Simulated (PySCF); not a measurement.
Estimate the missing entries of this data sheet.

Species: C3H5OS (charge -1).
SMILES: `C=C([S-])CO`

Conformer (atom-mapped SMILES and torsion angles): `[CH2:1]=[C:2]([S-:3])[CH2:4][OH:5]`: C1–C2–C4–O5 -177°, H–O5–C4–C2 -2°.

```csv
property,level,value
"rotational constants A, B, C",PBE0-D3(BJ)/def2-SVP,?
HOMO energy,PBE0/pcSseg-1,-0.37 eV
LUMO energy,PBE0/pcSseg-1,?
13C chemical shifts (computed TMS as zero) by class,GIAO PBE0/pcSseg-1,?
1H chemical shifts (computed TMS as zero) by class,GIAO PBE0/pcSseg-1,?
"isotropic shieldings of nuclei other than C and H, by class",GIAO PBE0/pcSseg-1,"298 (1 O), 570 (1 S) ppm"
```

Electronic properties: PySCF, gas phase, density fitting. The geometry's basis has no diffuse functions, a weakness for an anion. No diffuse functions stand in pcSseg-1, which bears on an anion's orbital energies.

Question: The LUMO energy?

Answer: 5.14 eV.

Question: The 1H chemical shifts (computed TMS as zero) by class?

Answer: 5.17 (1 H), 4.55 (1 H), 4.04 (1 H), 3.43 (2 H) ppm.

Question: Give the 13C chemical shifts (computed TMS as zero) by class.

Answer: 182.6 (1 C), 88.3 (1 C), 64.1 (1 C) ppm.

Question: The rotational constants A, B, C?

Answer: 4.991, 3.927, 2.229 GHz.

The rotational constants make it an asymmetric top with κ = (2B − A − C)/(A − C) = 0.23, nearer the oblate limit (+1). With B = h/(8π²I), that is 505.379 GHz u Å² over I, the principal moments of inertia are 101.2, 128.7 and 226.7 u Å² (most abundant isotopes).

For the geometry optimisation (PBE0-D3(BJ)/def2-SVP), hardware: one thread, x86-64 server, shared host. Cost: 13 s wall.

One conformer stands for the species.
